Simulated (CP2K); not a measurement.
# BH2O (SMILES [BH]O) at UPBE/DZVP-MOLOPT-SR-GTH (core potential)

Aim: the vertical ionisation energy of BH2O at UPBE/DZVP-MOLOPT-SR-GTH (core potential), from 2 runs. 

The calculation is run with CP2K 2026.2.

2 further runs of the same task are left out: 2 set aside as unsound or not needed.

**1. The system as given**

The species is BH2O (4 atoms), meant as a doublet with charge 0. SMILES: `[BH]O`. The coordinates come from a PBE0-D4/def2-TZVP relaxation.

Bond lengths: B1–O2 1.333 Å, B1–H3 1.201 Å, O2–H4 0.961 Å. Angles: B1–O2–H4 114.6°, O2–B1–H3 121.0°.

**2. The energy at UPBE/DZVP-MOLOPT-SR-GTH (core potential)**

Input file mol.inp:

```
&GLOBAL
  PROJECT_NAME mol
  RUN_TYPE ENERGY
  PRINT_LEVEL MEDIUM
&END GLOBAL

&FORCE_EVAL
  METHOD QUICKSTEP
  &DFT
    BASIS_SET_FILE_NAME BASIS_MOLOPT
    POTENTIAL_FILE_NAME GTH_POTENTIALS
    CHARGE 0
    MULTIPLICITY 2
    UKS T
    # Quickstep
    &QS
      METHOD GPW
      EPS_DEFAULT 1.0E-10
    &END QS
    &MGRID
      CUTOFF 400
      REL_CUTOFF 50
      NGRIDS 4
    &END MGRID
    # cluster boundary conditions
    &POISSON
      PERIODIC NONE
      POISSON_SOLVER MULTIPOLE
    &END POISSON
    # self-consistent field
    &SCF
      SCF_GUESS ATOMIC
      EPS_SCF 1.0E-06
      MAX_SCF 30
      &OT ON
        MINIMIZER DIIS
        PRECONDITIONER FULL_SINGLE_INVERSE
      &END OT
      &OUTER_SCF
        EPS_SCF 1.0E-06
        MAX_SCF 8
      &END OUTER_SCF
    &END SCF
    &XC
      &XC_FUNCTIONAL PBE
      &END XC_FUNCTIONAL
    &END XC
    &PRINT
      &MOMENTS
        PERIODIC F
        REFERENCE COM
        MAX_MOMENT 1
      &END MOMENTS
      &MO_CUBES
        NLUMO 5
        NHOMO -1
        WRITE_CUBE F
      &END MO_CUBES
      &HIRSHFELD OFF
      &END HIRSHFELD
    &END PRINT
  &END DFT
  &SUBSYS
    &CELL
      ABC [angstrom] 9.1 8.9 8
      PERIODIC NONE
    &END CELL
    &COORD
      B     -0.006100    -0.485500     0.388300
      O      0.119700     0.544500    -0.448600
      H     -1.064200    -1.032400     0.540300
      H      1.006100     0.913200    -0.500300
    &END COORD
    &TOPOLOGY
      &CENTER_COORDINATES
      &END CENTER_COORDINATES
    &END TOPOLOGY
    &KIND B
      BASIS_SET DZVP-MOLOPT-SR-GTH-q3
      POTENTIAL GTH-PBE-q3
    &END KIND
    &KIND O
      BASIS_SET DZVP-MOLOPT-SR-GTH-q6
      POTENTIAL GTH-PBE-q6
    &END KIND
    &KIND H
      BASIS_SET DZVP-MOLOPT-SR-GTH-q1
      POTENTIAL GTH-PBE-q1
    &END KIND
  &END SUBSYS
&END FORCE_EVAL
```

Command:

```
$ OMP_NUM_THREADS=1 cp2k.psmp -i mol.inp > mol.out 2>&1
```

Output:

```text
CP2K| version string:                                       CP2K version 2026.2
[...]
 GLOBAL| Method name                                                        CP2K
[...]
 GLOBAL| Run type                                                         ENERGY
[...]
 DFT| Spin unrestricted (spin-polarized) Kohn-Sham calculation               UKS
 DFT| Multiplicity                                                             2
[...]
 DFT| Charge                                                                   0
[...]
 FUNCTIONAL| PBE:
 QS| Method:                                                                 GPW
[...]
 QS| Density cutoff [a.u.]:                                                200.0
[...]
 QS| Relative density cutoff [a.u.]:                                        25.0
[...]
                             - Atoms:                                          4
[...]
                             - Spherical basis functions:                     36
[...]
 Number of electrons:                                                          6
[...]
     1 OT DIIS     0.80E-01    1.1     0.17738058       -18.3730470547 -1.84E+01
[...]
     9 OT DIIS     0.80E-01    1.2     0.00000076       -19.9833262980 -3.26E-10
  *** SCF run converged in     9 steps ***
[...]
  Overlap energy of the core charge distribution:               0.00000286196089
  Self energy of the core charge distribution:                -50.40659398043268
  Core Hamiltonian energy:                                     14.90554529656621
  Hartree energy:                                              20.76560974621222
  Exchange-correlation energy:                                 -5.24789022226581
  Total energy:                                               -19.98332629795917
[...]
                     Mulliken Population Analysis
 #  Atom  Element  Kind  Atomic population (alpha,beta) Net charge  Spin moment
       1     B        1         2.012627     1.079360    -0.091987     0.933266
       2     O        2         3.070693     3.064141    -0.134834     0.006552
       3     H        3         0.492226     0.433265     0.074509     0.058961
       4     H        3         0.424454     0.423234     0.152312     0.001221
 # Total charge and spin        6.000000     5.000000     0.000000     1.000000
[...]
  Dipole moment [Debye]
    X=  0.1101547E+01 Y=  0.7638451E+00 Z= -0.3223711E+00  Total=      1.3786910
[...]
 HOMO - LUMO gap [eV] :    7.863964
 ENERGY| Total FORCE_EVAL ( QS ) energy [hartree]            -19.983326297959170
[...]
```

Run time: 46 s. Hardware: 1 thread of Arm Neoverse V2, shared host; peak memory 0.72 GiB.

**3. The singlet cation**

Input file job.inp:

```
&GLOBAL
   PROJECT_NAME job
   RUN_TYPE ENERGY
   PRINT_LEVEL MEDIUM
&END GLOBAL

&FORCE_EVAL
   METHOD Quickstep
   &DFT
      BASIS_SET_FILE_NAME BASIS_MOLOPT
      POTENTIAL_FILE_NAME GTH_POTENTIALS
      CHARGE 1
      &QS
         METHOD GPW
         EPS_DEFAULT 1.0E-10
      &END QS
      &MGRID
         CUTOFF 400
         REL_CUTOFF 50
         NGRIDS 4
      &END MGRID
      &POISSON
         PERIODIC NONE
         POISSON_SOLVER MULTIPOLE
      &END POISSON
      &SCF
         SCF_GUESS ATOMIC
         EPS_SCF 1.0E-06
         MAX_SCF 100
         ADDED_MOS 5
         &DIAGONALIZATION
            ALGORITHM STANDARD
         &END DIAGONALIZATION
         &MIXING
            METHOD PULAY_MIXING
            ALPHA 0.4
            NBUFFER 8
         &END MIXING
      &END SCF
      &XC
         &XC_FUNCTIONAL PBE
         &END XC_FUNCTIONAL
      &END XC
      &PRINT
         &MOMENTS
            PERIODIC F
            REFERENCE COM
            MAX_MOMENT 1
         &END MOMENTS
         &MO ON
            ENERGIES T
            OCCUPATION_NUMBERS T
            NDIGITS 6
            &EACH
               QS_SCF 0
            &END EACH
            ADD_LAST NUMERIC
         &END MO
         &HIRSHFELD OFF
         &END HIRSHFELD
      &END PRINT
   &END DFT
   &SUBSYS
      &CELL
         ABC 9.1 8.9 8
         PERIODIC NONE
      &END CELL
      &COORD
         B     -0.006100    -0.485500     0.388300
         O      0.119700     0.544500    -0.448600
         H     -1.064200    -1.032400     0.540300
         H      1.006100     0.913200    -0.500300
      &END COORD
      &TOPOLOGY
         &CENTER_COORDINATES
         &END CENTER_COORDINATES
      &END TOPOLOGY
      &KIND B
         BASIS_SET DZVP-MOLOPT-SR-GTH-q3
         POTENTIAL GTH-PBE-q3
      &END KIND
      &KIND O
         BASIS_SET DZVP-MOLOPT-SR-GTH-q6
         POTENTIAL GTH-PBE-q6
      &END KIND
      &KIND H
         BASIS_SET DZVP-MOLOPT-SR-GTH-q1
         POTENTIAL GTH-PBE-q1
      &END KIND
   &END SUBSYS
&END FORCE_EVAL
```

Command:

```
$ OMP_NUM_THREADS=1 cp2k.psmp -i job.inp > job.out 2>&1
```

Output:

```text
CP2K| version string:                                       CP2K version 2026.2
[...]
 GLOBAL| Method name                                                        CP2K
[...]
 GLOBAL| Run type                                                         ENERGY
[...]
 DFT| Spin restricted Kohn-Sham (RKS) calculation                            RKS
 DFT| Multiplicity                                                             1
[...]
 DFT| Charge                                                                   1
[...]
 FUNCTIONAL| PBE:
 QS| Method:                                                                 GPW
[...]
 QS| Density cutoff [a.u.]:                                                200.0
[...]
 QS| Relative density cutoff [a.u.]:                                        25.0
[...]
                             - Atoms:                                          4
[...]
                             - Spherical basis functions:                     36
[...]
 Number of electrons:                                                         10
[...]
     1 NoMix/Diag. 0.40E+00    0.6     1.06463852       -18.9064055684 -1.89E+01
[...]
    14 Pulay/Diag. 0.40E+00    0.7     0.00000091       -19.6726166870 -1.24E-05
  *** SCF run converged in    14 steps ***
[...]
  Overlap energy of the core charge distribution:               0.00000286196089
  Self energy of the core charge distribution:                -50.40659398043268
  Core Hamiltonian energy:                                     14.37951788063017
  Hartree energy:                                              21.25288423205484
  Exchange-correlation energy:                                 -4.89842768119009
  Total energy:                                               -19.67261668697687
[...]
                     Mulliken Population Analysis
 #  Atom  Element  Kind  Atomic population                           Net charge
       1     B        1          2.389601                              0.610399
       2     O        2          5.972709                              0.027291
       3     H        3          0.858840                              0.141160
       4     H        3          0.778851                              0.221149
 # Total charge                             10.000000                  1.000000
[...]
  Dipole moment [Debye]
    X=  0.1519790E+01 Y= -0.1575371E+01 Z=  0.1790228E+01  Total=      2.8278037
 ENERGY| Total FORCE_EVAL ( QS ) energy [hartree]            -19.672616686976866
[...]
```

Wall time 11 s (1 thread of Arm Neoverse V2, shared host); peak memory 0.94 GiB.

**4. Summary of results**

Level: UPBE/DZVP-MOLOPT-SR-GTH (core potential).

```
                                          quantity         value
                        doublet BH2O: total energy  -19.98333 Eh
                       doublet BH2O: dipole moment        1.38 D
  doublet BH2O: HOMO energy (highest over α and β)      -4.21 eV
   doublet BH2O: LUMO energy (lowest over α and β)      -1.47 eV
                                doublet BH2O: ⟨S²⟩         0.752
                      singlet cation: total energy  -19.67262 Eh
                       singlet cation: HOMO energy     -17.77 eV
                       singlet cation: LUMO energy     -12.28 eV
                     singlet cation: HOMO–LUMO gap       5.48 eV
vertical ionisation energy (to the singlet cation)      8.455 eV
```

In words: The vertical ionisation energy comes to 8.45 eV (195 kcal/mol). Only the singlet of the ionised species was computed; a triplet could lie lower.
